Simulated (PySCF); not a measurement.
Stepwise substitution at one centre (B F-I). All species are isolated molecules in the gas phase. Strings in code marks are SMILES.

The dipole moment from two functionals at the same geometries (B3LYP-D3(BJ)/def2-TZVP), both in PySCF: PBE-D3(BJ)/def2-TZVP and B3LYP-D3(BJ)/def2-TZVP. B3LYP has the VWN-RPA correlation part, as in Gaussian. 

```csv
species,PBE-D3(BJ)/def2-TZVP (D),B3LYP-D3(BJ)/def2-TZVP (D)
0 of 3 F replaced by I (`FB(F)F`),0.00,0.00
1 of 3 F replaced by I (`FB(F)I`),0.39,0.46
2 of 3 F replaced by I (`FB(I)I`),0.42,0.46
3 of 3 F replaced by I,0.00,0.00
```

Over these rows, drawn at random from the members with no instability flagged (it was tested for open shells, ions and some series alone), PBE minus B3LYP-D3(BJ): mean -0.03 D, from -0.08 D to 0.00 D.
